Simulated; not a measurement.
Solid ammonia was calculated with PBE-D4 (PAW).

Run with plane-wave cutoff 520 eV, 8×8×8 k mesh, Fermi–Dirac smearing 0.01 eV, scalar-relativistic PAW data made under PBE.

The cell is scaled about its equilibrium volume:

Shape and atoms are relaxed at each volume.

```json
[
 {"V (Å³/atom)": "7.606", "P (GPa)": "0.37", "direct gap at Γ (eV)": "4.544"},
 {"V (Å³/atom)": "7.764", "P (GPa)": "0.16", "direct gap at Γ (eV)": "4.498"},
 {"V (Å³/atom)": "7.923", "P (GPa)": "-0.01", "direct gap at Γ (eV)": "4.454"},
 {"V (Å³/atom)": "8.081", "P (GPa)": "-0.18", "direct gap at Γ (eV)": "4.411"},
 {"V (Å³/atom)": "8.240", "P (GPa)": "-0.32", "direct gap at Γ (eV)": "4.374"}
]
```

A straight line through the gaps at Γ against ln V gives a volume deformation potential dE_g(Γ)/d ln V of -2.1 eV: the gap at Γ widens under compression.

Note: the bulk modulus comes from volumes at which shape and atoms were relaxed.

The program is a code for electronic structure.
